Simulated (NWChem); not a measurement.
## Lowest excitation of acetic acid (C2H4O2)

```
C
O 1 1.2018
O 1 1.3428 2 122.42
H 3 0.9696 1 106.19 2 0.00
C 1 1.4994 2 125.86 3 180.00
H 5 1.0951 1 109.63 2 0.00
H 5 1.0998 6 110.17 1 -121.00
H 5 1.0998 6 110.17 7 -117.99
```
Charge 0, spin multiplicity 1.

All runs are NWChem calculations. Structure: optimised with PBE0/def2-SVP, a minimum by its harmonic frequencies. It is one conformer; others weren't searched.

Basis set: def2-SVP.

The correlated methods keep 4 core orbitals frozen. B3LYP has NWChem's definition, with VWN1-RPA local correlation. Coupled-cluster values serve here as a point of comparison, not as the truth.

Task: One of these methods gave a lowest vertical singlet excitation energy of 6.89 eV. Which?
A. TD-B3LYP
B. EOM-CCSD
C. CIS
D. TD-PBE

Result: C, CIS. The others give 5.75 (TD-PBE), 6.14 (EOM-CCSD), 5.90 (TD-B3LYP).
